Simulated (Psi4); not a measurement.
**CN (SMILES [C]#N) at UHF/3-21G**

What is the vertical ionisation energy of CN at UHF/3-21G? The job is set up through a Python script.

Program for the calculation: Psi4 1.11.

2 further runs of the same task are left out: 2 that didn't finish.

**1. Starting point**

CN: 2 atoms, total charge 0, spin state doublet. SMILES: `[C]#N`. Geometry: relaxed at PBE0-D4/def2-TZVP.

Bond lengths: C1–N2 1.160 Å.

**2. Energy and forces at UHF/3-21G**

cn.xyz reads:

```xyz
2
CN
C      0.495600    -0.160400     0.255200
N     -0.495600     0.160400    -0.255200
```

calc.py reads:

```python
import psi4

psi4.set_memory('1600 MB')
psi4.set_num_threads(1)
psi4.set_output_file('output.dat', False)

with open('cn.xyz') as f:
    atoms = ''.join(f.readlines()[2:])
molecule = psi4.geometry('0 2\n' + atoms + 'symmetry c1\nno_reorient\nno_com')

psi4.set_options({
    'basis': '3-21G',
    'reference': 'uhf',
    'puream': True,
    'e_convergence': 1e-09,
    'd_convergence': 1e-08,
    'scf_type': 'pk',
    'maxiter': 100,
})

energy_value, wavefunction = psi4.gradient("scf", return_wfn=True)
psi4.oeprop(wavefunction, "DIPOLE", "MAYER_INDICES", "LOWDIN_CHARGES")
print('gradient / Eh bohr^-1')
print(energy_value.np.round(6))
print(f'energy = {wavefunction.energy():.10f} Eh')
for k, v in sorted(psi4.core.scalar_variables().items()):
    print(f'{k:45s} {v:18.10f}')
```

The run is started by

```bash
python calc.py
```

output.dat:

```text
Psi4 1.11 release

gradient() will perform analytic gradient computation.

   => Loading Basis Set <=

    Name: 3-21G
    Role: ORBITAL
    Keyword: BASIS

         ---------------------------------------------------------
                                   SCF
                              UHF Reference
                        1 Threads,   1525 MiB Core
         ---------------------------------------------------------

  ==> Geometry <==

    Molecular point group: c1
    Full point group: C_inf_v

    Geometry (in Angstrom), charge = 0, multiplicity = 2:

       Center              X                  Y                   Z               Mass
    ------------   -----------------  -----------------  -----------------  -----------------
         C            0.495600000000    -0.160400000000     0.255200000000    12.000000000000
         N           -0.495600000000     0.160400000000    -0.255200000000    14.003074004430

  Running in c1 symmetry.

  Rotational constants: A = ************  B =      1.92672  C =      1.92672 [cm^-1]
  Rotational constants: A = ************  B =  57761.74082  C =  57761.74082 [MHz]
  Nuclear repulsion =   19.157741572308012

  Charge       = 0
  Multiplicity = 2
  Electrons    = 13
  Nalpha       = 7
  Nbeta        = 6

  ==> Algorithm <==

  SCF Algorithm Type is PK.
  DIIS enabled.
  MOM disabled.
  Fractional occupation disabled.
  Guess Type is SAD.
  Energy threshold   = 1.00e-09
  Density threshold  = 1.00e-08
  Integral threshold = 1.00e-12

  ==> Primary Basis <==

  Basis Set: 3-21G
    Blend: 3-21G
    Number of shells: 10
    Number of basis functions: 18
    Number of Cartesian functions: 18
    Spherical Harmonics?: true
    Max angular momentum: 1

  ==> Integral Setup <==

  Using in-core PK algorithm.
   Calculation information:
      Number of atoms:                   2
      Number of AO shells:              10
      Number of primitives:             18
      Number of atomic orbitals:        18
      Number of basis functions:        18

      Integral cutoff                 1.00e-12
      Number of threads:                 1

  Performing in-core PK
  Using 29412 doubles for integral storage.
  We computed 1539 shell quartets total.
  Whereas there are 1540 unique shell quartets.

  ==> DiskJK: Disk-Based J/K Matrices <==

    J tasked:                  Yes
    K tasked:                  Yes
    wK tasked:                  No
    Memory [MiB]:             1144
    Schwarz Cutoff:          1E-12

  Minimum eigenvalue in the overlap matrix is 2.2549898001E-02.
  Reciprocal condition number of the overlap matrix is 7.3863867285E-03.
    Using symmetric orthogonalization.

  ==> Pre-Iterations <==

  SCF Guess: Superposition of Atomic Densities via on-the-fly atomic UHF (no occupation information).

   -------------------------
    Irrep   Nso     Nmo
   -------------------------
     A         18      18
   -------------------------
    Total      18      18
   -------------------------

  ==> Iterations <==

                        Total Energy        Delta E     RMS |[F,P]|

   @UHF iter SAD:   -90.78395618013522   -9.07840e+01   0.00000e+00
   @UHF iter   1:   -91.60067635981518   -8.16720e-01   1.96222e-02 DIIS/ADIIS
   @UHF iter   2:   -91.59366901187718    7.00735e-03   2.26384e-02 DIIS/ADIIS
   @UHF iter   3:   -91.66529757157636   -7.16286e-02   2.01839e-03 DIIS/ADIIS
   @UHF iter   4:   -91.66870025953379   -3.40269e-03   1.45596e-03 DIIS/ADIIS
   @UHF iter   5:   -91.67098326815099   -2.28301e-03   1.42434e-03 DIIS/ADIIS
   @UHF iter   6:   -91.67464897980381   -3.66571e-03   1.33443e-03 DIIS/ADIIS
   @UHF iter   7:   -91.68141886796192   -6.76989e-03   9.13788e-04 DIIS/ADIIS
   @UHF iter   8:   -91.68341949687878   -2.00063e-03   6.93774e-04 DIIS/ADIIS
   @UHF iter   9:   -91.68365506188125   -2.35565e-04   5.31857e-04 DIIS/ADIIS
   @UHF iter  10:   -91.68414354543937   -4.88484e-04   1.51264e-04 DIIS/ADIIS
   @UHF iter  11:   -91.68414283037509    7.15064e-07   7.88847e-05 DIIS
   @UHF iter  12:   -91.68415537384882   -1.25435e-05   2.05196e-05 DIIS
   @UHF iter  13:   -91.68415623075886   -8.56910e-07   1.96014e-06 DIIS
   @UHF iter  14:   -91.68415623835062   -7.59177e-09   4.18356e-07 DIIS
   @UHF iter  15:   -91.68415623871510   -3.64480e-10   3.00974e-08 DIIS
   @UHF iter  16:   -91.68415623871685   -1.74794e-12   7.59658e-09 DIIS
  Energy and wave function converged.

  ==> Post-Iterations <==

   @Spin Contamination Metric:   4.251530152E-01
   @S^2 Expected:                7.500000000E-01
   @S^2 Observed:                1.175153015E+00
   @S   Expected:                5.000000000E-01
   @S   Observed:                5.000000000E-01

    Orbital Energies [Eh]
    ---------------------

    Alpha Occupied:

       1A    -15.529723     2A    -11.304920     3A     -1.270377
       4A     -0.729286     5A     -0.548435     6A     -0.528351
       7A     -0.528351

    Alpha Virtual:

       8A      0.209865     9A      0.209865    10A      0.492313
      11A      0.880191    12A      0.880191    13A      0.992476
      14A      1.302295    15A      1.459024    16A      1.481953
      17A      1.481953    18A      2.663814

    Beta Occupied:

       1A    -15.554950     2A    -11.250549     3A     -1.283345
       4A     -0.607455     5A     -0.536452     6A     -0.536452

    Beta Virtual:

       7A      0.003652     8A      0.231184     9A      0.231184
      10A      0.541627    11A      0.982191    12A      0.982191
      13A      1.118519    14A      1.364220    15A      1.399593
      16A      1.399593    17A      1.478949    18A      2.636386

    Final Occupation by Irrep:
              A
    DOCC [     6 ]
    SOCC [     1 ]
    NA   [     7 ]
    NB   [     6 ]

  @UHF Final Energy:   -91.68415623871685

   => Energetics <=

    Nuclear Repulsion Energy =             19.1577415723080122
    One-Electron Energy =                -161.4751474745046380
    Two-Electron Energy =                  50.6332496634797877
    Total Energy =                        -91.6841562387168523

  UHF NO Occupations:
  HONO-2 :    5  A 1.8881095
  HONO-1 :    6  A 1.8881095
  HONO-0 :    7  A 1.0000000
  LUNO+0 :    8  A 0.1118905
  LUNO+1 :    9  A 0.1118905
  LUNO+2 :   10  A 0.0011214
  LUNO+3 :   11  A 0.0001940

Computation Completed

Properties will be evaluated at   0.000000,   0.000000,   0.000000 [a0]

Properties computed using the SCF density matrix

 Multipole Moments:

 ------------------------------------------------------------------------------------
     Multipole            Electronic (a.u.)      Nuclear  (a.u.)        Total (a.u.)
 ------------------------------------------------------------------------------------

 L = 1.  Multiply by 2.5417464519 to convert [e a0] to [Debye]
 Dipole X            :          1.6450056           -0.9365483            0.7084573
 Dipole Y            :         -0.5324029            0.3031121           -0.2292909
 Dipole Z            :          0.8470650           -0.4822581            0.3648069
 Magnitude           :                                                    0.8291985

 ------------------------------------------------------------------------------------

	total time  =          1 seconds =       0.02 minutes

         ------------------------------------------------------------
                                   SCF GRAD
         ------------------------------------------------------------

  ==> Geometry <==

    Molecular point group: c1
    Full point group: C_inf_v

    Geometry (in Angstrom), charge = 0, multiplicity = 2:

       Center              X                  Y                   Z               Mass
    ------------   -----------------  -----------------  -----------------  -----------------
         C            0.495600000000    -0.160400000000     0.255200000000    12.000000000000
         N           -0.495600000000     0.160400000000    -0.255200000000    14.003074004430

  Nuclear repulsion =   19.157741572308012

  ==> Basis Set <==

  Basis Set: 3-21G
    Blend: 3-21G
    Number of shells: 10
    Number of basis functions: 18
    Number of Cartesian functions: 18
    Spherical Harmonics?: true
    Max angular momentum: 1

  ==> DirectJKGrad: Integral-Direct SCF Gradients <==

    Gradient:                    1
    J tasked:                  Yes
    K tasked:                  Yes
    wK tasked:                  No
    Integrals threads:           1
    Schwarz Cutoff:          1E-12

  -Total Gradient:
     Atom            X                  Y                   Z
    ------   -----------------  -----------------  -----------------
       1       -0.028237092681     0.009138881489    -0.014540165561
       2        0.028237092681    -0.009138881489     0.014540165561

	total time  =          0 seconds =       0.00 minutes

Properties will be evaluated at   0.000000,   0.000000,   0.000000 [a0]
OEProp: No title given, name of density matrix used for the following properties is 'SCF alpha density'

 Multipole Moments:

 ------------------------------------------------------------------------------------
     Multipole            Electronic (a.u.)      Nuclear  (a.u.)        Total (a.u.)
 ------------------------------------------------------------------------------------

 L = 1.  Multiply by 2.5417464519 to convert [e a0] to [Debye]
 Dipole X            :          1.6450056           -0.9365483            0.7084573
 Dipole Y            :         -0.5324029            0.3031121           -0.2292909
 Dipole Z            :          0.8470650           -0.4822581            0.3648069
 Magnitude           :                                                    0.8291985

 ------------------------------------------------------------------------------------
  Lowdin Charges: (a.u.)
   Center  Symbol    Alpha    Beta     Spin     Total
       1     C     3.91711  2.04358  1.87353  0.03931
       2     N     3.08289  3.95642 -0.87353 -0.03931

  Total alpha =  7.00000, Total beta =  6.00000, Total charge = -0.00000

  Mayer Bond Indices:

  Total Bond Index:
  Irrep: 1 Size: 2 x 2

                 1                   2

    1     0.00000000000000     2.36759842547193
    2     2.36759842547193     0.00000000000000

  Alpha Contribution:
  Irrep: 1 Size: 2 x 2

                 1                   2

    1     0.00000000000000     1.24639082749496
    2     1.24639082749496     0.00000000000000

  Beta Contribution:
  Irrep: 1 Size: 2 x 2

                 1                   2

    1     0.00000000000000     1.12120759797697
    2     1.12120759797697     0.00000000000000

  Atomic Valences:

 #  #
 Irrep: 1
      1:    2.367598425471932
      2:    2.367598425471932
```

The script printed:

```text
gradient / Eh bohr^-1
[[-0.028237  0.009139 -0.01454 ]
 [ 0.028237 -0.009139  0.01454 ]]
energy = -91.6841562387 Eh
CURRENT ENERGY                                    -91.6841562387
CURRENT REFERENCE ENERGY                          -91.6841562387
DD SOLVATION ENERGY                                 0.0000000000
HF KINETIC ENERGY                                  91.4714567493
HF POTENTIAL ENERGY                              -183.1556129880
HF TOTAL ENERGY                                   -91.6841562387
HF VIRIAL RATIO                                     2.0023253100
NUCLEAR REPULSION ENERGY                           19.1577415723
ONE-ELECTRON ENERGY                              -161.4751474745
PCM POLARIZATION ENERGY                             0.0000000000
PE ENERGY                                           0.0000000000
SCF ITERATION ENERGY                              -91.6841562387
SCF ITERATIONS                                     16.0000000000
SCF TOTAL ENERGY                                  -91.6841562387
TWO-ELECTRON ENERGY                                50.6332496635
```

Wall time 1 s (1 thread of AMD EPYC 9R45 (Zen 5), shared host); peak memory 0.18 GiB.

(Part 1 of 2 ends here.)
